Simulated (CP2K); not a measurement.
# SiNH4O (SMILES N[SiH]O): UB3LYP/6-31G(d) (spherical functions)

Aim: the vertical doublet–quartet gap of SiNH4O at UB3LYP/6-31G* (spherical functions), from 2 runs. 

The results are computed with CP2K 2026.2.

6 further runs of the same task are left out: 3 that didn't finish, 3 set aside as unsound or not needed. Runs told in other sessions of the task aren't counted.

### 1 The molecule

SiNH4O: 7 atoms, total charge 0, spin state doublet. As SMILES, `N[SiH]O`. The shape is that of a PBE0-D4/def2-TZVP optimisation. This is one conformer, not always the lowest.

Bond lengths: N1–Si2 1.723 Å, Si2–O3 1.649 Å, N1–H4 1.008 Å, N1–H5 1.009 Å, Si2–H6 1.500 Å, O3–H7 0.961 Å. Angles: N1–Si2–O3 109.4°, N1–Si2–H6 104.3°, O3–Si2–H6 112.7°, Si2–N1–H4 120.5°, Si2–N1–H5 118.7°, Si2–O3–H7 115.8°, H4–N1–H5 110.8°.

### 2 The energy at UB3LYP/6-31G(d) (spherical functions)

File mol.inp:

```
&FORCE_EVAL
 METHOD QS
 &DFT
  BASIS_SET_FILE_NAME ./6_31gs.basis
  POTENTIAL_FILE_NAME POTENTIAL
  MULTIPLICITY 2
  LSD T
  &QS
   METHOD GAPW
   EPS_DEFAULT 1.0E-10
  &END QS
  &MGRID
   CUTOFF 280
   REL_CUTOFF 50
   NGRIDS 4
  &END MGRID
  &POISSON
   PERIODIC NONE
   POISSON_SOLVER MULTIPOLE
  &END POISSON
  &SCF
   SCF_GUESS ATOMIC
   EPS_SCF 1.0E-06
   MAX_SCF 60
   ADDED_MOS 3
   &DIAGONALIZATION
    ALGORITHM STANDARD
   &END DIAGONALIZATION
   &MIXING
    METHOD DIRECT_P_MIXING
    ALPHA 0.4
   &END MIXING
  &END SCF
  &XC
   &XC_FUNCTIONAL
    &HYB_GGA_XC_B3LYP
    &END HYB_GGA_XC_B3LYP
   &END XC_FUNCTIONAL
   &HF
    FRACTION 0.2
    &SCREENING
     EPS_SCHWARZ 1.0E-10
    &END SCREENING
    &MEMORY
     MAX_MEMORY 1050
    &END MEMORY
   &END HF
  &END XC
  &PRINT
   &MOMENTS
    PERIODIC F
    REFERENCE COM
    MAX_MOMENT 1
   &END MOMENTS
   &MO ON
    ENERGIES T
    OCCUPATION_NUMBERS T
    NDIGITS 6
    &EACH
     QS_SCF 0
    &END EACH
    ADD_LAST NUMERIC
   &END MO
   &LOWDIN ON
   &END LOWDIN
   &HIRSHFELD OFF
   &END HIRSHFELD
   &MO_MOLDEN ON
    NDIGITS 8
   &END MO_MOLDEN
  &END PRINT
 &END DFT
 &SUBSYS
  &CELL
   ABC 10.3 9.5 10
   PERIODIC NONE
  &END CELL
  &COORD
   UNIT bohr
   N     -1.3131707     1.0361368    -1.0869705
   Si     0.5538787     0.3004665     1.4764430
   O      3.0668365    -1.2706518     0.5107930
   H     -0.6725535     2.2073891    -2.4468174
   H     -3.1857003     1.2721636    -0.8180624
   H     -1.1321349    -1.2508097     3.1458271
   H      2.7984954    -2.4233848    -0.8673843
  &END COORD
  &TOPOLOGY
   &CENTER_COORDINATES
   &END CENTER_COORDINATES
  &END TOPOLOGY
  &KIND N
   BASIS_SET 6-31Gs
   POTENTIAL ALL
   LEBEDEV_GRID 194
   RADIAL_GRID 100
  &END KIND
  &KIND Si
   BASIS_SET 6-31Gs
   POTENTIAL ALL
   LEBEDEV_GRID 194
   RADIAL_GRID 100
  &END KIND
  &KIND O
   BASIS_SET 6-31Gs
   POTENTIAL ALL
   LEBEDEV_GRID 194
   RADIAL_GRID 100
  &END KIND
  &KIND H
   BASIS_SET 6-31Gs
   POTENTIAL ALL
   LEBEDEV_GRID 194
   RADIAL_GRID 100
  &END KIND
 &END SUBSYS
&END FORCE_EVAL
&GLOBAL
 PROJECT mol
 RUN_TYPE ENERGY
 PRINT_LEVEL MEDIUM
&END GLOBAL
```

The run is started by

```sh
OMP_NUM_THREADS=1 cp2k.psmp -i mol.inp -o mol.out
```

What it wrote:

```text
CP2K| version string:                                       CP2K version 2026.2
[...]
 GLOBAL| Method name                                                        CP2K
[...]
 GLOBAL| Run type                                                         ENERGY
[...]
 DFT| Spin unrestricted (spin-polarized) Kohn-Sham calculation               UKS
 DFT| Multiplicity                                                             2
[...]
 DFT| Charge                                                                   0
[...]
 FUNCTIONAL| HYB_GGA_XC_B3LYP:
[...]
 QS| Method:                                                                GAPW
[...]
 QS| Density cutoff [a.u.]:                                                140.0
[...]
 QS| Relative density cutoff [a.u.]:                                        25.0
[...]
                             - Atoms:                                          7
[...]
                             - Spherical basis functions:                     54
[...]
 Number of electrons:                                                         17
[...]
     1 P_Mix/Diag. 0.40E+00    4.0     0.25522095      -422.2510582517 -4.22E+02
[...]
    15 DIIS/Diag.  0.20E-05    2.3     0.00000069      -421.8723894411 -6.11E-11
  *** SCF run converged in    15 steps ***
[...]
  Overlap energy of the core charge distribution:               0.00000055111532
  Self energy of the core charge distribution:               -252.01200005125824
  Core Hamiltonian energy:                                   -173.31540079780513
  Hartree energy:                                              73.47538988750412
  Exchange-correlation energy:                                -10.88567194351656
  Hartree-Fock Exchange energy:                                -7.34101643839218
[...]
  Ideal and single determinant S**2 :                    0.750000       0.751602
[...]
                     Mulliken Population Analysis
 #  Atom  Element  Kind  Atomic population (alpha,beta) Net charge  Spin moment
       1     N        1         3.989434     3.864086    -0.853520     0.125348
       2     Si       2         7.082755     6.332725     0.584520     0.750030
       3     O        3         4.358571     4.345090    -0.703662     0.013481
       4     H        4         0.330722     0.336361     0.332916    -0.005639
       5     H        4         0.332018     0.335595     0.332387    -0.003577
       6     H        4         0.601006     0.507002    -0.108008     0.094004
       7     H        4         0.305493     0.279141     0.415366     0.026352
 # Total charge and spin       17.000000    16.000000    -0.000000     1.000000
[...]
  Dipole moment [Debye]
    X= -0.1734864E+01 Y=  0.4074789E+00 Z= -0.1900344E+01  Total=      2.6052066
 ENERGY| Total FORCE_EVAL ( QS ) energy [hartree]           -421.872389441135056
[...]
```

Run time: 35 s. Hardware: 1 thread of Arm Neoverse V2, shared host; peak memory 0.69 GiB.

### 3 The quartet at the same level

File job.inp:

```
&GLOBAL
  PROJECT_NAME job
  RUN_TYPE ENERGY
  PRINT_LEVEL MEDIUM
&END GLOBAL
&FORCE_EVAL
  METHOD QS
  &DFT
    BASIS_SET_FILE_NAME ./6_31gs.basis
    POTENTIAL_FILE_NAME POTENTIAL
    MULTIPLICITY 4
    SPIN_POLARIZED T
    &QS
      METHOD GAPW
      EPS_DEFAULT 1.0E-10
    &END QS
    ! real-space grids
    &MGRID
      CUTOFF 280
      REL_CUTOFF 50
      NGRIDS 4
    &END MGRID
    &POISSON
      PERIODIC NONE
      POISSON_SOLVER MULTIPOLE
    &END POISSON
    ! self-consistent field
    &SCF
      SCF_GUESS ATOMIC
      EPS_SCF 1.0E-05
      MAX_SCF 40
      &OT
        MINIMIZER CG
        PRECONDITIONER FULL_ALL
      &END OT
      &OUTER_SCF
        EPS_SCF 1.0E-05
        MAX_SCF 5
      &END OUTER_SCF
    &END SCF
    &XC
      &XC_FUNCTIONAL
        &HYB_GGA_XC_B3LYP
        &END HYB_GGA_XC_B3LYP
      &END XC_FUNCTIONAL
      ! exact exchange
      &HF
        FRACTION 0.2
        &SCREENING
          EPS_SCHWARZ 1.0E-10
        &END SCREENING
        &MEMORY
          MAX_MEMORY 1050
        &END MEMORY
      &END HF
    &END XC
    &PRINT
      &MOMENTS
        PERIODIC F
        REFERENCE COM
        MAX_MOMENT 1
      &END MOMENTS
      &MO_CUBES
        NLUMO 2
        NHOMO -1
        WRITE_CUBE F
      &END MO_CUBES
      &LOWDIN ON
      &END LOWDIN
      &HIRSHFELD OFF
      &END HIRSHFELD
    &END PRINT
  &END DFT
  ! structure
  &SUBSYS
    ! vacuum box
    &CELL
      ABC 10.3 9.5 10
      PERIODIC NONE
    &END CELL
    &COORD
      N      4.486550     5.355450     4.239850
      Si     5.474550     4.966150     5.596350
      O      6.804350     4.134750     5.085350
      H      4.825550     5.975250     3.520250
      H      3.495650     5.480350     4.382150
      H      4.582350     4.145250     6.479750
      H      6.662350     3.524750     4.356050
    &END COORD
    &KIND N
      BASIS_SET 6-31Gs
      POTENTIAL ALL
      LEBEDEV_GRID 194
      RADIAL_GRID 100
    &END KIND
    &KIND Si
      BASIS_SET 6-31Gs
      POTENTIAL ALL
      LEBEDEV_GRID 194
      RADIAL_GRID 100
    &END KIND
    &KIND O
      BASIS_SET 6-31Gs
      POTENTIAL ALL
      LEBEDEV_GRID 194
      RADIAL_GRID 100
    &END KIND
    &KIND H
      BASIS_SET 6-31Gs
      POTENTIAL ALL
      LEBEDEV_GRID 194
      RADIAL_GRID 100
    &END KIND
  &END SUBSYS
&END FORCE_EVAL
```

The run is started by

```sh
OMP_NUM_THREADS=1 cp2k.psmp -i job.inp > job.out 2>&1
```

What it wrote:

```text
CP2K| version string:                                       CP2K version 2026.2
[...]
 GLOBAL| Method name                                                        CP2K
[...]
 GLOBAL| Run type                                                         ENERGY
[...]
 DFT| Spin unrestricted (spin-polarized) Kohn-Sham calculation               UKS
 DFT| Multiplicity                                                             4
[...]
 DFT| Charge                                                                   0
[...]
 FUNCTIONAL| HYB_GGA_XC_B3LYP:
[...]
 QS| Method:                                                                GAPW
[...]
 QS| Density cutoff [a.u.]:                                                140.0
[...]
 QS| Relative density cutoff [a.u.]:                                        25.0
[...]
                             - Atoms:                                          7
[...]
                             - Spherical basis functions:                     54
[...]
 Number of electrons:                                                         18
[...]
     1 OT CG       0.15E+00    4.1     0.38793363      -377.9340627993 -3.78E+02
[...]
    32 OT CG       0.35E+00    2.0     0.00000609      -421.6103895433 -5.96E-08
  *** SCF run converged in    32 steps ***
[...]
  Overlap energy of the core charge distribution:               0.00000055111540
  Self energy of the core charge distribution:               -252.01200005125824
  Core Hamiltonian energy:                                   -173.22233453404493
  Hartree energy:                                              73.59717129254591
  Exchange-correlation energy:                                -10.83252609165555
  Hartree-Fock Exchange energy:                                -7.32744835937916
[...]
                     Mulliken Population Analysis
 #  Atom  Element  Kind  Atomic population (alpha,beta) Net charge  Spin moment
       1     N        1         4.014180     3.198461    -0.212641     0.815718
       2     Si       2         7.638251     6.202512     0.159237     1.435739
       3     O        3         4.379825     4.272918    -0.652743     0.106906
       4     H        4         0.553157     0.288908     0.157935     0.264249
       5     H        4         0.543869     0.289294     0.166837     0.254576
       6     H        4         0.576019     0.468580    -0.044600     0.107439
       7     H        4         0.294699     0.279326     0.425975     0.015373
 # Total charge and spin       18.000000    15.000000    -0.000000     3.000000
[...]
  Dipole moment [Debye]
    X= -0.1446628E+01 Y= -0.6766155E+00 Z= -0.1865525E+01  Total=      2.4557535
[...]
 HOMO - LUMO gap [eV] :    2.392235
 ENERGY| Total FORCE_EVAL ( QS ) energy [hartree]           -421.610389543280291
[...]
```

It took 4 min on 1 thread of Arm Neoverse V2, shared host; peak memory 0.69 GiB.

### 4 Results

Level: UB3LYP/6-31G* (spherical functions).

| quantity | value |
| --- | --- |
| doublet: total energy | -421.87239 Eh |
| doublet: dipole moment | 2.61 D |
| doublet: HOMO energy (highest over α and β) | -4.89 eV |
| doublet: LUMO energy (lowest over α and β) | -1.84 eV |
| doublet: ⟨S²⟩ | 0.752 |
| quartet: total energy | -421.61039 Eh |
| quartet: dipole moment | 2.46 D |
| quartet: HOMO energy (highest over α and β) | -1.04 eV |
| quartet: ⟨S²⟩ | 3.753 |
| vertical energy of the quartet above the doublet | 7.129 eV |

In words: At this shape the quartet lies 7.13 eV (688 kJ/mol) above the doublet.
